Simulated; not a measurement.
Stretching the P1–H2 bond in PH (multiplicity 3 held). Energies count from the point at 1.429 Å.


Signs of static correlation in cc-pV(T+d)Z, with CASSCF(6,5), from runs.

```
R (Å)  T1 of restricted CCSD  ⟨S²⟩ of UHF  largest double amplitude of restricted CCSD  weight of the CASSCF reference in MRCISD  CASSCF natural occupations
-----  ---------------------  -----------  -------------------------------------------  ----------------------------------------  --------------------------
1.143                  0.020        2.030                                        0.047                                     0.943    2.00 1.97 1.00 1.00 0.03
1.286                  0.020        2.029                                        0.047                                     0.941    1.99 1.97 1.00 1.00 0.03
1.429                  0.021        2.028                                        0.049                                     0.939    1.99 1.98 1.00 1.00 0.03
1.571                  0.022        2.027                                        0.071                                     0.937    1.99 1.96 1.00 1.00 0.05
1.714                  0.025        2.029                                        0.098                                     0.937    2.00 1.94 1.00 1.00 0.07
1.929                  0.032        2.198                                        0.149                                     0.936    2.00 1.89 1.00 1.00 0.11
2.143             (withheld)        2.554                                   (withheld)                                     0.936    2.00 1.81 1.00 1.00 0.19
2.500                  0.098        2.837                                        0.302                                     0.937    2.00 1.60 1.00 1.00 0.40
2.857                  0.213        2.939                                        0.277                                     0.938    2.00 1.37 1.00 1.00 0.63
3.286                  0.331        2.981                                        0.125                                     0.938    2.00 1.20 1.00 1.00 0.80
3.857                  0.397        2.996                                        0.104                                     0.938    2.00 1.09 1.00 1.00 0.91
4.571                  0.422        3.000                                        0.120                                     0.938    2.00 1.03 1.00 1.00 0.97
5.714                  0.429        3.000                                        0.125                                     0.938    2.00 1.01 1.00 1.00 0.99
```

### Question
What belongs in the gaps?

### Answer

- 2.143, T1 of restricted CCSD: 0.046
- 2.143, largest double amplitude of restricted CCSD: 0.208

Doubts at one or more of the structures used: a restricted determinant that unrestricted orbitals would lower (RO-CCSD(T)/cc-pV(T+d)Z); T1 above 0.05 (RO-CCSD(T)/cc-pV(T+d)Z, U-CCSD(T)/cc-pV(T+d)Z); other coupled-cluster roots lie near (RO-CCSD(T)/cc-pV(T+d)Z); a spin-contaminated determinant (U-CCSD(T)/cc-pV(T+d)Z); the program's own flag: large difference (U-CCSD(T)/cc-pV(T+d)Z).
